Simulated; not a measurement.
Results of PBEsol-D3(BJ) (PAW) for chalcopyrite CdSnP2.

Numerical settings: plane-wave cutoff 520 eV, 8×8×8 k mesh, Fermi–Dirac smearing 0.01 eV, scalar-relativistic PAW data made under PBE.

The volume scan:

```json
[
 {"V (Å³/atom)": "23.346", "E − E_lowest (meV/atom)": "9.19"},
 {"V (Å³/atom)": "23.833", "E − E_lowest (meV/atom)": "2.20"},
 {"V (Å³/atom)": "24.319", "E − E_lowest (meV/atom)": "0.00"},
 {"V (Å³/atom)": "24.806", "E − E_lowest (meV/atom)": "2.08"},
 {"V (Å³/atom)": "25.292", "E − E_lowest (meV/atom)": "7.98"}
]
```

Estimate the bulk modulus and its pressure derivative from these points.

V0 = 24.317 Å³/atom, B0 = 70.4 GPa, B′ = 4.6 (fit to the energies at full precision).

Shape and atoms are relaxed at each volume.

Note: the relaxation could not lower the start's symmetry, so the cell can be a saddle point above a distorted one.

Spin–orbit coupling is not included.

The program is a quantum-chemistry and plane-wave code.
